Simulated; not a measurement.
**AlNH3 (quartet): inputs that go wrong at distance Al1–H4 along a hydrogen transfer = 2.242 Å**

2 inputs are run for AlNH3 (quartet) as typed; the log has to tell whether the result can be used and what must change.

Computed with an electronic-structure code, Gaussian basis. Level: the settings change from run to run.

## (1) The system

The geometry derives from fragments relaxed apart (PBE0/def2-TZVP) and kept rigid, so it is no stationary point. A hydrogen atom is moved between rigid fragments.

5 atoms, charge 0, spin multiplicity 4.

Atoms are counted from 1 here; the program's logs count them from 0.

Bond lengths: Al1–H2 1.586 Å, Al1–H3 1.586 Å, H4–N5 1.149 Å. Angles: H2–Al1–H3 120.0°.

## (2) Attempt 1

in.yaml

```yaml
crystal:
  periodic: [false, false, false]
  atoms:
    - {symbol: Al, position_ang: [-1.094202, 0.000000, 0.000000]}
    - {symbol: H, position_ang: [-1.887126, 1.373384, 0.000000]}
    - {symbol: H, position_ang: [-1.887126, -1.373384, 0.000000]}
    - {symbol: H, position_ang: [1.147798, 0.000000, 0.000000]}
    - {symbol: N, position_ang: [2.296798, 0.000000, 0.000000]}
basis:
  gaussian: {orbitals: STO-3G}
magnetization: {spin_polarized: false, initial_magnetization: 3}
correlation: {active_space: {window: {electrons: 5, orbitals: 5}, states: [{multiplicity: 4, weights: [1, 1]}], root: 5}}
```

The run is started by

```console
dft run in.yaml --threads 1 --pin off --events-out ev --progress --plain --max-ram 2393MiB
```

Standard output:

```text
Error: the active space averages no state 5, counted from zero
```

Wall time 0.03 s (1 thread of Arm Neoverse V2, shared host).

Diagnosis: The run was refused. The root asked for lies beyond the states averaged. Cure: average more states or name a lower root.

## (3) Attempt 2

in.yaml

```yaml
crystal:
  periodic: [false, false, false]
  atoms:
    - {symbol: Al, position_ang: [-1.094202, 0.000000, 0.000000]}
    - {symbol: H, position_ang: [-1.887126, 1.373384, 0.000000]}
    - {symbol: H, position_ang: [-1.887126, -1.373384, 0.000000]}
    - {symbol: H, position_ang: [1.147798, 0.000000, 0.000000]}
    - {symbol: N, position_ang: [2.296798, 0.000000, 0.000000]}
basis:
  gaussian: {orbitals: STO-3G}
magnetization: {spin_polarized: false, initial_magnetization: 3}
correlation: {method: sc_nevpt2, electrons: all, active_space: {window: {electrons: 5, orbitals: 5}, states: [{multiplicity: 4, weights: [1, 1]}], root: 5}}
accuracy: high
scf: {omitted_lower_state_checks: [cluster_reference]}
```

Launched as before.

Standard output:

```text
Error: the active space averages no state 5, counted from zero
```

It took 0.03 s on 1 thread of Arm Neoverse V2, shared host.

**Diagnosis.** The run was refused. The root asked for lies beyond the states averaged. Cure: average more states or name a lower root.

## (4) How the runs ended

| attempt | level | ended | cause | time |
| --- | --- | --- | --- | --- |
| 1 | CASSCF(5,5)/STO-3G | refused | the root asked for lies beyond the states averaged | 0.03 s |
| 2 | NEVPT2(5,5)/STO-3G | refused | the root asked for lies beyond the states averaged | 0.03 s |

2 refused.
